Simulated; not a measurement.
Rock-salt SrSe, treated with PBE (PAW).

Run with plane-wave cutoff 520 eV, 10×10×10 k mesh, Fermi–Dirac smearing 0.01 eV, scalar-relativistic PAW data made under PBE.

Cell (relaxed at this level):

```cif
data_Se4Sr4
_chemical_formula_sum 'Sr4 Se4'
_space_group_name_H-M_alt 'Fm-3m'
_space_group_IT_number 225
_space_group_name_Hall '-F 4 2 3'
_cell_length_a 6.29519
_cell_length_b 6.29519
_cell_length_c 6.29519
_cell_angle_alpha 90.000
_cell_angle_beta 90.000
_cell_angle_gamma 90.000
loop_
_atom_site_label
_atom_site_type_symbol
_atom_site_symmetry_multiplicity
_atom_site_Wyckoff_symbol
_atom_site_fract_x
_atom_site_fract_y
_atom_site_fract_z
_atom_site_occupancy
Sr1 Sr 4 a 0.00000 0.00000 0.00000 1
Se1 Se 4 b 0.50000 0.50000 0.50000 1
```
(The calculation used a cell of 2 atoms; values per cell refer to that cell.)

**Question.** Estimate the pressure derivative B′ of the bulk modulus, band gap, smallest direct gap on the k points sampled and direct gap at Γ that the calculation returns.

**Answer.** 
- pressure derivative B′ of the bulk modulus = 4.3
- band gap = 2.25 eV
- smallest direct gap on the k points sampled = 2.82 eV
- direct gap at Γ = 2.88 eV

Spin–orbit coupling is not included.

Static lattice: no zero-point or thermal effects.

Computing time: about 30 core-seconds (a rough figure).
